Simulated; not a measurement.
The input, for the program:

```yaml
crystal:
  periodic: [false, false, false]
  atoms:
    - {symbol: Li, position_ang: [0.000000, 0.000000, 2.513933]}
    - {symbol: Mg, position_ang: [0.000000, 0.000000, -0.275967]}
    - {symbol: H, position_ang: [0.000000, 0.000000, -2.237967]}
basis:
  gaussian: {orbitals: def2-SVP}
magnetization: {spin_polarized: false}
hamiltonian: {xc: hf, pseudopotentials: {relativity: none}}
output: {orbitals: {seedname: orbitals}}
```

```sh
$ dft run in.yaml --threads 1 --pin off --events-out ev --progress --plain --max-ram 2393MiB
```

Problem. Roughly how long does this take on 1 thread of Arm Neoverse V2, shared host, and how much host memory?

Solution. 0.09 s wall and 0.06 GiB.

```
324 factors; integrals over basis functions are off by at most 5.3e-4 eV
mean field evaluation 1: about -5646.2761 eV, gradient 7.8e0 eV
mean field evaluation 2: about -5646.2853 eV, gradient 7.8e0 eV
mean field evaluation 4: about -5646.9510 eV, gradient 5.2e-1 eV
mean field evaluation 8: about -5646.9546 eV, gradient 1.7e-4 eV
mean field -5646.95458445 eV, -207.5217533352 hartree, gradient 1.7e-5 eV, S^2 0.000000; 0 other end points of the search recorded, 0 dependent functions left out
reference -5646.95458445 eV, -207.5217533352 hartree; 8, 8 occupied and 24, 24 virtual orbitals, 324 factors
Total energy: -5646.95458445 eV, -207.5217533352 hartree
```
